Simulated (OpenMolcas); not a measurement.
# A workflow on PH2 (SMILES [PH2])

Aim: a series of 9 runs (ROHF/3-21G, CASSCF(7,6)/3-21G, CASPT2(7,6)/3-21G, CASPT2[IPEA 0](7,6)/3-21G, SC-NEVPT2(7,6)/3-21G, PC-NEVPT2(7,6)/3-21G, MC-PDFT[tPBE](7,6)/3-21G, MRCI(7,6)/3-21G, and more) of PH2. 

The calculation is run with OpenMolcas 26.06.

**1. The system as given**

PH2: 3 atoms, total charge 0, spin state doublet. SMILES: `[PH2]`. The P1–H3 distance was set to 2.436 Å, away from the relaxed value. At this shape a bond of the SMILES string is far longer than usual.

Bond lengths: P1–H2 1.392 Å.

**2. The energy at ROHF/3-21G (run 1)**

step1.inp reads:

```
* H2P Hartree-Fock

&GATEWAY
  BASLIB
  $CurrDir
  BASISSET
  P.3-21G....
  P1 1.369805 0.013652 0.761014 angstrom
  End of Basis
  BASISSET
  H.3-21G....
  H2 0.966845 1.343762 0.680754 angstrom
  H3 -0.625980 -0.724620 -0.425100 angstrom
  End of Basis

&SEWARD

&SCF
  UHF
  SPIN
  2
  PRORBITALS
  1 1

&RASSCF
  FILEORB
  $Project.UnaOrb
  SPIN
  2
  NACTEL
  1 0 0
  INACTIVE
  8
  RAS2
  1
  OUTORBITALS
  Canonical
  ORBLISTING
  Nothing
```

The basis set 3-21G is read from a file made from the Basis Set Exchange's data (not shown).

On the command line:

```bash
export MOLCAS_MEM=1860
pymolcas step1.inp > step1.log
```

What it wrote:

```text
--- Start Module: gateway ---
[...]
--- Stop Module: gateway /rc=_RC_ALL_IS_WELL_ ---
[...]
      Basis functions           17
[...]
--- Start Module: scf ---
[...]
       Convergence after  15 Iterations
[...]
::    Total SCF energy                               -340.0050246517
[...]
      Total spin, S                                     0.5058009833
[...]
--- Stop Module: scf /rc=_RC_ALL_IS_WELL_ ---
--- Start Module: rasscf ---
[...]
      Number of active orbitals                  1
[...]
      Spin quantum number                      0.5
[...]
      Active orbitals                            1
[...]
      Number of CSFs                             1
[...]
      Number of root(s) required                 1
[...]
      Convergence after  7 iterations
[...]
      printout of CI-coefficients larger than  0.05 for root  1
      energy=    -340.004651
      conf/sym  1     Coeff  Weight
             1  u   1.00000 1.00000
      Natural orbitals and occupation numbers for root  1
      sym 1:   1.000000
      ************************************************************************************************************************
      *                                                    Final results                                                     *
[...]
::    RASSCF root number  1 Total energy:   -340.00465134
[...]
      Total electronic charge=   17.000000
      Total            charge=   -0.000000
[...]
      Dipole Moment (debye):
      Origin of the operator (angstrom)=    1.2965    0.0317    0.7223
                   X=  3.0875E-01               Y=  1.0950E+00               Z=  2.8907E-01           Total=  1.1739E+00
      Quadrupole Moment (debye*angstrom):
[...]
--- Stop Module: rasscf /rc=_RC_ALL_IS_WELL_ ---
[...]
```

It took 2.1 s on 1 thread of Arm Neoverse V2, shared host; peak memory 0.37 GiB.

**3. A single-point energy at CASSCF(7,6)/3-21G (run 2)**

step2.input reads:

```
&GATEWAY
BASLIB
$CurrDir
BASISSET
P.3-21G....
P1 1.369805 0.013652 0.761014 angstrom
End of Basis
BASISSET
H.3-21G....
H2 0.966845 1.343762 0.680754 angstrom
H3 -0.625980 -0.724620 -0.425100 angstrom
End of Basis
&SEWARD
&RASSCF
FILEORB
$CurrDir/step1.RasOrb
SPIN
2
NACTEL
7 0 0
INACTIVE
5
RAS2
6
ORBLISTING
Nothing
ORBAPPEAR
Compact
```

The basis set 3-21G is read from a file made from the Basis Set Exchange's data (not shown).

On the command line:

```bash
export MOLCAS_MEM=1860
pymolcas step2.input > step2.log
```

What it wrote:

```text
--- Start Module: gateway ---
[...]
--- Stop Module: gateway /rc=_RC_ALL_IS_WELL_ ---
--- Start Module: seward ---
[...]
      Basis functions           17
--- Stop Module: seward /rc=_RC_ALL_IS_WELL_ ---
--- Start Module: rasscf ---
[...]
      Number of active orbitals                  6
[...]
      Spin quantum number                      0.5
[...]
      Active orbitals                            6
[...]
      Number of CSFs                           210
[...]
      Number of root(s) required                 1
[...]
      Convergence after 10 iterations
[...]
      printout of CI-coefficients larger than  0.05 for root  1
      energy=    -340.090424
      conf/sym  111111     Coeff  Weight
             1  222u00  -0.89080 0.79353
             5  22udu0  -0.19016 0.03616
             6  22uud0  -0.10943 0.01198
            32  220u20  -0.37309 0.13920
            61  202u02  -0.10520 0.01107
      Natural orbitals and occupation numbers for root  1
      sym 1:   1.995631   1.970260   1.665978   1.000000   0.335450   0.032682
      ************************************************************************************************************************
      *                                                    Final results                                                     *
[...]
::    RASSCF root number  1 Total energy:   -340.09042403
[...]
      Total electronic charge=   17.000000
      Total            charge=   -0.000000
[...]
      Dipole Moment (debye):
      Origin of the operator (angstrom)=    1.2965    0.0317    0.7223
                   X= -1.7364E-01               Y=  9.2968E-01               Z=  3.7932E-03           Total=  9.4576E-01
      Quadrupole Moment (debye*angstrom):
[...]
--- Stop Module: rasscf /rc=_RC_ALL_IS_WELL_ ---
[...]
```

It took 1.8 s on 1 thread of Arm Neoverse V2, shared host; peak memory 0.37 GiB.

Runs 3 to 5 aren't shown in full; the table further down has their settings and results.

**4. A single-point energy at PC-NEVPT2(7,6)/3-21G (run 6)**

step6.inp reads:

```
* H2P NEVPT2
&gateway
baslib = $CurrDir
basisset
P.3-21G....
P1 1.369805 0.013652 0.761014 angstrom
End of Basis
basisset
H.3-21G....
H2 0.966845 1.343762 0.680754 angstrom
H3 -0.625980 -0.724620 -0.425100 angstrom
End of Basis
&seward
&rasscf
fileorb = $CurrDir/step2.RasOrb
spin = 2
nactel = 7 0 0
inactive = 5
ras2 = 6
orblisting = Nothing
orbappear = Compact
&caspt2
pc-nevpt2
frozen = 5
```

The basis set 3-21G is read from a file made from the Basis Set Exchange's data (not shown).

On the command line:

```bash
export MOLCAS_MEM=1860
pymolcas step6.inp > step6.log
```

What it wrote:

```text
--- Start Module: gateway ---
[...]
--- Stop Module: gateway /rc=_RC_ALL_IS_WELL_ ---
[...]
      Basis functions           17
[...]
--- Start Module: rasscf ---
[...]
      Number of active orbitals                  6
[...]
      Spin quantum number                      0.5
[...]
      Active orbitals                            6
[...]
      Number of CSFs                           210
[...]
      Number of root(s) required                 1
[...]
      Convergence after  4 iterations
[...]
      printout of CI-coefficients larger than  0.05 for root  1
      energy=    -340.090424
      conf/sym  111111     Coeff  Weight
             1  222u00  -0.89080 0.79353
             5  22udu0  -0.19016 0.03616
             6  22uud0  -0.10943 0.01197
            32  220u20  -0.37309 0.13920
            61  202u02  -0.10520 0.01107
      Natural orbitals and occupation numbers for root  1
      sym 1:   1.995630   1.970258   1.665976   1.000000   0.335452   0.032684
      ************************************************************************************************************************
      *                                                    Final results                                                     *
[...]
::    RASSCF root number  1 Total energy:   -340.09042403
[...]
      Total electronic charge=   17.000000
      Total            charge=   -0.000000
[...]
      Dipole Moment (debye):
      Origin of the operator (angstrom)=    1.2965    0.0317    0.7223
                   X= -1.7375E-01               Y=  9.2973E-01               Z=  3.7385E-03           Total=  9.4584E-01
      Quadrupole Moment (debye*angstrom):
[...]
--- Stop Module: rasscf /rc=_RC_ALL_IS_WELL_ ---
--- Start Module: caspt2 ---
[...]
 ###    WARNING: User changed nr of frozen orbitals.                         ###
 ###############################################################################
[...]
      E2 (Variational):          -0.0184459760
[...]
      E2 (Variational):          -0.0181466930
      Total energy:            -340.1085707248
[...]
      Reference weight:           0.99229
[...]
::    PC-NEVPT2 Root  1     Total energy:   -340.10887001
[...]
--- Stop Module: caspt2 /rc=_RC_ALL_IS_WELL_ ---
[...]
```

Run time: 1.7 s. Hardware: 1 thread of Arm Neoverse V2, shared host; peak memory 0.37 GiB.

Runs 7 to 8 aren't shown in full; the table further down has their settings and results.

**5. The energy at MRACPF(7,6)/3-21G (run 9)**

step9.input reads:

```
&GATEWAY
BasLib
$CurrDir
BasisSet
P.3-21G....
P1 1.369805 0.013652 0.761014 angstrom
End of Basis
BasisSet
H.3-21G....
H2 0.966845 1.343762 0.680754 angstrom
H3 -0.625980 -0.724620 -0.425100 angstrom
End of Basis
&SEWARD
&RASSCF
FileOrb
$CurrDir/step2.RasOrb
Spin
2
Nactel
7 0 0
Inactive
5
Ras2
6
OrbListing
Nothing
OrbAppear
Compact
&MOTRA
LumOrb
Frozen
5
&GUGA
Electrons
7
Spin
2
Inactive
0
Active
6
CIAll
1
&MRCI
ACPF
```

The basis set 3-21G is read from a file made from the Basis Set Exchange's data (not shown).

On the command line:

```bash
export MOLCAS_MEM=1860
pymolcas step9.input > step9.log
```

What it wrote:

```text
--- Start Module: gateway ---
[...]
--- Stop Module: gateway /rc=_RC_ALL_IS_WELL_ ---
[...]
      Basis functions           17
[...]
      Number of active orbitals                  6
[...]
      Spin quantum number                      0.5
[...]
      Active orbitals                            6
[...]
      Number of CSFs                           210
[...]
      Number of root(s) required                 1
[...]
      Convergence after  4 iterations
[...]
      printout of CI-coefficients larger than  0.05 for root  1
      energy=    -340.090424
      conf/sym  111111     Coeff  Weight
             1  222u00  -0.89080 0.79353
             5  22udu0  -0.19016 0.03616
             6  22uud0  -0.10943 0.01197
            32  220u20  -0.37309 0.13920
            61  202u02  -0.10520 0.01107
      Natural orbitals and occupation numbers for root  1
      sym 1:   1.995630   1.970258   1.665976   1.000000   0.335452   0.032684
      ************************************************************************************************************************
      *                                                    Final results                                                     *
[...]
::    RASSCF root number  1 Total energy:   -340.09042403
[...]
      Dipole Moment (debye):
      Origin of the operator (angstrom)=    1.2965    0.0317    0.7223
                   X= -1.7375E-01               Y=  9.2973E-01               Z=  3.7385E-03           Total=  9.4584E-01
      Quadrupole Moment (debye*angstrom):
[...]
      *** WARNING: Default frozen orbitals is overwritten by user input.
      *** Default values:   5
[...]
--- Start Module: guga ---
[...]
--- Stop Module: guga /rc=_RC_ALL_IS_WELL_ ---
--- Start Module: mrci ---
[...]
       USE THE DEFAULT ACPF G-VALUE GFAC=  0.28571428571428570
[...]
    MR ACPF CALCULATION.
[...]
            REFERENCE CI ENERGY:  -340.09042403
[...]
        ACPF CORRELATION ENERGY:    -0.02504535
                    ACPF ENERGY:  -340.11546939
[...]
      Total electronic charge=   17.000000
      Total            charge=    0.000000
[...]
  ACPF State   1     Total energy:   -340.11546939
[...]
--- Stop Module: mrci /rc=_RC_ALL_IS_WELL_ ---
[...]
```

Run time: 2 s. Hardware: 1 thread of Arm Neoverse V2, shared host; peak memory 0.37 GiB.

**6. All runs side by side**

| run | level | active rule | inactive | energy (Eh) | dipole moment (D) of the reference | wall time |
| --- | --- | --- | --- | --- | --- | --- |
| 1 | ROHF/3-21G | – | – | -340.004651 | 1.17 | 2.1 s |
| 2 | CASSCF(7,6)/3-21G | full valence | 5 | -340.090424 | 0.95 | 1.8 s |
| 3 | CASPT2(7,6)/3-21G | full valence | 5 | -340.110378 | 0.95 | 1.7 s |
| 4 | CASPT2[IPEA 0](7,6)/3-21G | full valence | 5 | -340.111283 | 0.95 | 1.7 s |
| 5 | SC-NEVPT2(7,6)/3-21G | full valence | 5 | -340.108571 | 0.95 | 1.7 s |
| 6 | PC-NEVPT2(7,6)/3-21G | full valence | 5 | -340.108870 | 0.95 | 1.7 s |
| 7 | MC-PDFT[tPBE](7,6)/3-21G | full valence | 5 | -340.482944 | 0.95 | 1.8 s |
| 8 | MRCI(7,6)/3-21G | full valence | 5 | -340.115208 | 0.95 | 2 s |
| 9 | MRACPF(7,6)/3-21G | full valence | 5 | -340.115469 | 0.95 | 2 s |

**7. What came out**

```
                                                quantity          value
                  run 9, MRACPF(7,6)/3-21G: total energy  -340.11547 Eh
run 9, MRACPF(7,6)/3-21G: dipole moment (CASSCF density)         0.95 D
```

In words: Below the ROHF energy at the same shape and in the same basis (3-21G): CASSCF(7,6) -85.8 mEh; CASPT2(7,6) -105.7 mEh; CASPT2[IPEA 0](7,6) -106.6 mEh; SC-NEVPT2(7,6) -103.9 mEh; PC-NEVPT2(7,6) -104.2 mEh; MRCI(7,6) -110.6 mEh. Active-space methods hold only the correlation inside their space unless a perturbation or CI step follows. All runs together took 16 s, the longest 2.1 s.
